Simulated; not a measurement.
A nudged elastic band was laid between two geometries of BH$_{3}$O (5 atoms, charge 0, multiplicity 1).

Level of theory: UKS PBE-D4/6-31G*.

```yaml
movable_images: 7
climbing_image: yes
spring: 5.0 eV/Å²
optimiser: quadratic models (default)
start_path: through a guess of the saddle point
force_threshold: 0.05 eV/Å
iteration_limit: 60
end_points: relaxed
```

First end point:

```xyz
5
Properties=species:S:1:pos:R:3
B 0.152 0.394 -0.028
H 0.375 0.549 1.152
O -0.373 -0.773 -0.497
H -0.527 -1.411 0.228
H 0.374 1.242 -0.855
```

Last end point:

```xyz
5
Properties=species:S:1:pos:R:3
B 0.218 0.998 -1.290
H -0.365 -1.697 2.231
O 0.014 0.179 -0.414
H -0.284 -1.276 1.614
H 0.417 1.796 -2.141
```

Which bonds break or form, and what moves?

Bonds broken: B1–H2, O3–H4. Bonds formed: H2–H4. BH3O becomes BHO + H2.

Give the energies along the band, and the barrier.

The forces met the threshold. The highest image is number 2 of 0 to 8, 54.4 kcal/mol above the first end and 42.6 kcal/mol above the last; the last end lies 11.7 kcal/mol above the first. Neighbouring images differ by up to 1.7 eV, so the band resolves the path poorly. A vibrational analysis at the climbing image gives one clearly imaginary mode, 1677i cm⁻¹: a first-order saddle point. The orbitals stay closed-shell, which can raise the energy where a bond breaks towards radicals; this wasn't checked here.

```csv
image,path coordinate (Å),energy (kcal/mol),B1–H2 (Å),O3–H4 (Å),H2–H4 (Å)
0,0.00,0.0,1.21,0.98,2.35
1,0.57,15.9,1.24,1.00,1.62
2,1.13,54.4,1.43,1.39,1.02
3,1.86,21.8,2.15,2.07,0.76
4,2.58,12.9,2.90,2.68,0.75
5,3.31,12.1,3.52,2.79,0.75
6,4.03,11.9,3.91,2.63,0.75
7,4.76,11.8,4.26,2.54,0.75
8,5.49,11.7,4.47,2.51,0.75
```

What is the geometry of the highest image?


```xyz
5
Properties=species:S:1:pos:R:3:forces:R:3
B 0.040 0.205 -0.317 -0.02 0.00 0.00
H 0.206 0.127 1.106 0.00 0.00 -0.01
O -0.465 -0.929 -0.705 0.01 0.00 0.03
H -0.189 -0.687 0.631 0.01 0.01 -0.03
H 0.407 1.283 -0.715 0.01 0.00 0.01
```

The band took 20 iterations and of the order of 3 core-minutes.

Run time: 3.2 min on 1 CPU thread of a shared host.
